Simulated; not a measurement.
Input file for the program: R-wB97M-V/def2-TZVPPD on H2S (SMILES S) with ghost functions, monomers drawn apart or pushed together. Files ending in .json are basis or fitting sets from the Basis Set Exchange.

Input:
```yaml
crystal:
  periodic: [false, false, false]
  atoms:
    - {symbol: S, position_ang: [0.28104685, 1.27265657, 5.84295929]}
    - {symbol: H, position_ang: [0.77124217, 0.03841071, 6.03967779]}
    - {symbol: H, position_ang: [0.18197804, 1.08596393, 4.51537975]}
basis:
  gaussian:
    orbitals: def2-TZVPPD.json
    ghost_atoms:
      - {symbol: C, position_ang: [0.51859422, 0.27175526, -0.15663105]}
      - {symbol: C, position_ang: [-0.59238015, -0.14862288, -0.00710462]}
      - {symbol: H, position_ang: [1.50477007, 0.64605088, -0.28864041]}
      - {symbol: H, position_ang: [-1.57910562, -0.52088284, 0.12655946]}
hamiltonian:
  xc: {name: wB97M-V}
scf: {lower_state_search: off}
```

The head of its log:

```
WARN dft: RAYON_NUM_THREADS=1 ignored (pool sized by the plan → 1); use --threads N
Functional definition: wB97M-V
these checks for a lower state are left out or cut short: stability, starts, cluster_reference, orbital_swaps, neighbouring_geometries, increment
integrals: 0.10 GiB planned
852 factors; their error is unknown
integrals: 0.13 GiB planned
255 factors; integrals over basis functions are off by at most 4.7e-5 eV
mean field: 0.83 GiB planned
mean field evaluation 1: about -10867.1483 eV, gradient 1.0e1 eV
mean field evaluation 2: about -10867.4392 eV, gradient 6.8e0 eV
```

Task: Give the final energy of this run.

Result: -399.3749 hartree.
